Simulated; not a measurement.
## Molecular dynamics of CH6N

input.yaml

```yaml
crystal:
  periodic: [false, false, false]
  atoms:
    - { symbol: H, position_ang: [0.1851, -0.27, -0.0063] }
    - { symbol: C, position_ang: [-0.5538, 0.5688, -0.8356] }
    - { symbol: "N", position_ang: [0.8535, -0.9827, 0.9113] }
    - { symbol: H, position_ang: [-0.115, 1.5451, -0.7166] }
    - { symbol: H, position_ang: [-1.5674, 0.5004, -0.4786] }
    - { symbol: H, position_ang: [-0.4062, 0.1406, -1.8116] }
    - { symbol: H, position_ang: [1.4649, -0.2925, 1.3393] }
    - { symbol: H, position_ang: [0.1389, -1.2097, 1.5981] }
magnetization:
  spin_polarized: true
  initial_magnetization: 1
basis:
  gaussian: { orbitals: def2-SVP }
hamiltonian:
  xc: lda
md:
  timestep: 0.5
  n_steps: 150
  ensemble: nve
  temperature: 1000.0
  initial_velocities: maxwell_boltzmann
  seed: 758949
```

Command:

```bash
$ dft run input.yaml --threads 1 --pin off --max-ram 2048MiB --backend cpu --events-out ev --progress --plain --runs-dir out
```

It starts from a rough guess of a transition structure, not a stationary point.

Output, in part (one step line in 3, the closing report, with atoms numbered from 0):

```
md step     0: t =     0.00 fs  T =  1000.0 K  F+E_penalty+E_count = -2596.35834900 eV  E_kin = 0.775560 eV  conserved = -2595.58278901 eV  (37 SCF iters)
md step     3: t =     1.50 fs  T =   770.3 K  F+E_penalty+E_count = -2596.17588813 eV  E_kin = 0.597421 eV  conserved = -2595.57846687 eV  (30 SCF iters)
md step     6: t =     3.00 fs  T =   796.7 K  F+E_penalty+E_count = -2596.19913244 eV  E_kin = 0.617918 eV  conserved = -2595.58121466 eV  (30 SCF iters)
md step     9: t =     4.50 fs  T =   796.2 K  F+E_penalty+E_count = -2596.19942641 eV  E_kin = 0.617475 eV  conserved = -2595.58195169 eV  (31 SCF iters)
md step    12: t =     6.00 fs  T =   602.3 K  F+E_penalty+E_count = -2596.04747162 eV  E_kin = 0.467107 eV  conserved = -2595.58036419 eV  (30 SCF iters)
md step    15: t =     7.50 fs  T =   487.2 K  F+E_penalty+E_count = -2595.95721515 eV  E_kin = 0.377814 eV  conserved = -2595.57940088 eV  (31 SCF iters)
md step    18: t =     9.00 fs  T =   685.6 K  F+E_penalty+E_count = -2596.11202922 eV  E_kin = 0.531702 eV  conserved = -2595.58032703 eV  (28 SCF iters)
md step    21: t =    10.50 fs  T =   963.4 K  F+E_penalty+E_count = -2596.33214690 eV  E_kin = 0.747165 eV  conserved = -2595.58498158 eV  (31 SCF iters)
md step    24: t =    12.00 fs  T =   764.1 K  F+E_penalty+E_count = -2596.17314484 eV  E_kin = 0.592577 eV  conserved = -2595.58056734 eV  (38 SCF iters)
md step    27: t =    13.50 fs  T =   608.1 K  F+E_penalty+E_count = -2596.05209800 eV  E_kin = 0.471638 eV  conserved = -2595.58045971 eV  (30 SCF iters)
md step    30: t =    15.00 fs  T =   583.6 K  F+E_penalty+E_count = -2596.03396020 eV  E_kin = 0.452639 eV  conserved = -2595.58132135 eV  (30 SCF iters)
md step    33: t =    16.50 fs  T =   547.8 K  F+E_penalty+E_count = -2596.00500840 eV  E_kin = 0.424816 eV  conserved = -2595.58019217 eV  (30 SCF iters)
md step    36: t =    18.00 fs  T =   585.8 K  F+E_penalty+E_count = -2596.03685410 eV  E_kin = 0.454329 eV  conserved = -2595.58252491 eV  (29 SCF iters)
md step    39: t =    19.50 fs  T =   545.2 K  F+E_penalty+E_count = -2596.00192186 eV  E_kin = 0.422860 eV  conserved = -2595.57906157 eV  (29 SCF iters)
md step    42: t =    21.00 fs  T =   810.9 K  F+E_penalty+E_count = -2596.21260787 eV  E_kin = 0.628884 eV  conserved = -2595.58372435 eV  (29 SCF iters)
md step    45: t =    22.50 fs  T =   844.5 K  F+E_penalty+E_count = -2596.23858698 eV  E_kin = 0.654926 eV  conserved = -2595.58366137 eV  (30 SCF iters)
md step    48: t =    24.00 fs  T =   599.2 K  F+E_penalty+E_count = -2596.04394286 eV  E_kin = 0.464711 eV  conserved = -2595.57923165 eV  (30 SCF iters)
md step    51: t =    25.50 fs  T =   611.8 K  F+E_penalty+E_count = -2596.05615237 eV  E_kin = 0.474525 eV  conserved = -2595.58162759 eV  (30 SCF iters)
md step    54: t =    27.00 fs  T =   627.3 K  F+E_penalty+E_count = -2596.06683393 eV  E_kin = 0.486512 eV  conserved = -2595.58032165 eV  (31 SCF iters)
md step    57: t =    28.50 fs  T =   711.5 K  F+E_penalty+E_count = -2596.13336264 eV  E_kin = 0.551799 eV  conserved = -2595.58156364 eV  (30 SCF iters)
md step    60: t =    30.00 fs  T =   731.0 K  F+E_penalty+E_count = -2596.14843412 eV  E_kin = 0.566934 eV  conserved = -2595.58149968 eV  (30 SCF iters)
md step    63: t =    31.50 fs  T =   824.5 K  F+E_penalty+E_count = -2596.21960053 eV  E_kin = 0.639470 eV  conserved = -2595.58013026 eV  (28 SCF iters)
md step    66: t =    33.00 fs  T =  1021.4 K  F+E_penalty+E_count = -2596.37792734 eV  E_kin = 0.792177 eV  conserved = -2595.58575073 eV  (28 SCF iters)
md step    69: t =    34.50 fs  T =   774.1 K  F+E_penalty+E_count = -2596.17975504 eV  E_kin = 0.600361 eV  conserved = -2595.57939409 eV  (26 SCF iters)
md step    72: t =    36.00 fs  T =   738.4 K  F+E_penalty+E_count = -2596.15387034 eV  E_kin = 0.572699 eV  conserved = -2595.58117143 eV  (29 SCF iters)
md step    75: t =    37.50 fs  T =   813.8 K  F+E_penalty+E_count = -2596.21206246 eV  E_kin = 0.631157 eV  conserved = -2595.58090559 eV  (30 SCF iters)
md step    78: t =    39.00 fs  T =   889.6 K  F+E_penalty+E_count = -2596.27297233 eV  E_kin = 0.689976 eV  conserved = -2595.58299664 eV  (30 SCF iters)
md step    81: t =    40.50 fs  T =   741.4 K  F+E_penalty+E_count = -2596.15584005 eV  E_kin = 0.575019 eV  conserved = -2595.58082060 eV  (28 SCF iters)
md step    84: t =    42.00 fs  T =   823.6 K  F+E_penalty+E_count = -2596.21853081 eV  E_kin = 0.638755 eV  conserved = -2595.57977575 eV  (28 SCF iters)
md step    87: t =    43.50 fs  T =  1086.2 K  F+E_penalty+E_count = -2596.42983627 eV  E_kin = 0.842391 eV  conserved = -2595.58744547 eV  (28 SCF iters)
md step    90: t =    45.00 fs  T =   666.8 K  F+E_penalty+E_count = -2596.09560711 eV  E_kin = 0.517148 eV  conserved = -2595.57845956 eV  (27 SCF iters)
md step    93: t =    46.50 fs  T =   593.0 K  F+E_penalty+E_count = -2596.03955221 eV  E_kin = 0.459902 eV  conserved = -2595.57965038 eV  (29 SCF iters)
md step    96: t =    48.00 fs  T =   859.1 K  F+E_penalty+E_count = -2596.24863852 eV  E_kin = 0.666267 eV  conserved = -2595.58237113 eV  (29 SCF iters)
md step    99: t =    49.50 fs  T =   930.7 K  F+E_penalty+E_count = -2596.30645870 eV  E_kin = 0.721798 eV  conserved = -2595.58466054 eV  (26 SCF iters)
md step   102: t =    51.00 fs  T =   631.7 K  F+E_penalty+E_count = -2596.06776578 eV  E_kin = 0.489950 eV  conserved = -2595.57781544 eV  (28 SCF iters)
md step   105: t =    52.50 fs  T =   894.0 K  F+E_penalty+E_count = -2596.27664661 eV  E_kin = 0.693378 eV  conserved = -2595.58326841 eV  (28 SCF iters)
md step   108: t =    54.00 fs  T =  1066.6 K  F+E_penalty+E_count = -2596.41307647 eV  E_kin = 0.827248 eV  conserved = -2595.58582886 eV  (27 SCF iters)
md step   111: t =    55.50 fs  T =   637.2 K  F+E_penalty+E_count = -2596.07225611 eV  E_kin = 0.494201 eV  conserved = -2595.57805539 eV  (29 SCF iters)
md step   114: t =    57.00 fs  T =   658.5 K  F+E_penalty+E_count = -2596.09027129 eV  E_kin = 0.510701 eV  conserved = -2595.57956985 eV  (29 SCF iters)
md step   117: t =    58.50 fs  T =   995.6 K  F+E_penalty+E_count = -2596.35612861 eV  E_kin = 0.772154 eV  conserved = -2595.58397457 eV  (29 SCF iters)
md step   120: t =    60.00 fs  T =   922.6 K  F+E_penalty+E_count = -2596.29998666 eV  E_kin = 0.715496 eV  conserved = -2595.58449034 eV  (30 SCF iters)
md step   123: t =    61.50 fs  T =   616.8 K  F+E_penalty+E_count = -2596.05463560 eV  E_kin = 0.478370 eV  conserved = -2595.57626525 eV  (29 SCF iters)
md step   126: t =    63.00 fs  T =   960.4 K  F+E_penalty+E_count = -2596.33034798 eV  E_kin = 0.744813 eV  conserved = -2595.58553496 eV  (29 SCF iters)
md step   129: t =    64.50 fs  T =   924.3 K  F+E_penalty+E_count = -2596.29997519 eV  E_kin = 0.716824 eV  conserved = -2595.58315158 eV  (29 SCF iters)
md step   132: t =    66.00 fs  T =   590.6 K  F+E_penalty+E_count = -2596.03663566 eV  E_kin = 0.458038 eV  conserved = -2595.57859755 eV  (29 SCF iters)
md step   135: t =    67.50 fs  T =   662.2 K  F+E_penalty+E_count = -2596.09387058 eV  E_kin = 0.513584 eV  conserved = -2595.58028678 eV  (30 SCF iters)
md step   138: t =    69.00 fs  T =   929.9 K  F+E_penalty+E_count = -2596.30473641 eV  E_kin = 0.721182 eV  conserved = -2595.58355429 eV  (28 SCF iters)
md step   141: t =    70.50 fs  T =   871.2 K  F+E_penalty+E_count = -2596.25971876 eV  E_kin = 0.675698 eV  conserved = -2595.58402084 eV  (28 SCF iters)
md step   144: t =    72.00 fs  T =   648.3 K  F+E_penalty+E_count = -2596.08064070 eV  E_kin = 0.502792 eV  conserved = -2595.57784841 eV  (26 SCF iters)
md step   147: t =    73.50 fs  T =   840.0 K  F+E_penalty+E_count = -2596.23643125 eV  E_kin = 0.651465 eV  conserved = -2595.58496583 eV  (29 SCF iters)
md step   150: t =    75.00 fs  T =   693.4 K  F+E_penalty+E_count = -2596.11908681 eV  E_kin = 0.537795 eV  conserved = -2595.58129211 eV  (39 SCF iters)
Total energy: -2596.11911462 eV, -95.4056177494 hartree
Atom 0 at     0.473833    -2.106777     1.178326 Å, force     0.710360     2.416411    -0.916779 eV/Å
Atom 1 at    -0.632215     0.827886    -0.982235 Å, force    -0.541371    -2.738638     0.446697 eV/Å
Atom 2 at     0.911882    -1.109036     1.020068 Å, force    -1.200480    -0.725954     2.720182 eV/Å
Atom 3 at    -0.682395     1.712234    -0.325162 Å, force     0.003209    -0.048576    -0.097399 eV/Å
Atom 4 at    -0.981716    -0.256029    -0.595514 Å, force     0.550616     2.457116    -0.625244 eV/Å
Atom 5 at    -0.136692     0.813098    -1.975987 Å, force    -0.097211     0.318141     0.261796 eV/Å
Atom 6 at     0.719941    -0.626023     0.142334 Å, force    -0.259819    -0.393061    -0.754661 eV/Å
Atom 7 at     0.430431    -0.454234     1.736140 Å, force     0.834697    -1.285439    -1.034592 eV/Å
Dipole moment:    -0.287918     0.012013    -0.007111 e Å
```

The run went to its last step. The conserved energy stayed within 0.84 meV per atom of its start (net change 0.19 meV per atom), so the integration is sound. A run of 0.075 ps of so small a system gives no equilibrium averages.

The planned step would form H1–N3 and break H1–C2. These pairs go: H1–N3 1.34 → 1.10 Å, H1–C2 1.39 → 3.81 Å. In the last frame they stand as after the step (other bonds may differ from the relaxed reactants and products). It ends as CH3 + H3N. Pairs count as bonded within 1.25 times the sum of covalent radii (0.12 Å more for H–H).

Last frame:

```xyz
8
Properties=species:S:1:pos:R:3
H 0.474 -2.107 1.178
C -0.632 0.828 -0.982
N 0.912 -1.109 1.020
H -0.682 1.712 -0.325
H -0.982 -0.256 -0.596
H -0.137 0.813 -1.976
H 0.720 -0.626 0.142
H 0.430 -0.454 1.736
```

Time of the run: 3.2 min on 1 thread of Arm Neoverse N1, on a shared host, peak memory 0.11 GiB.
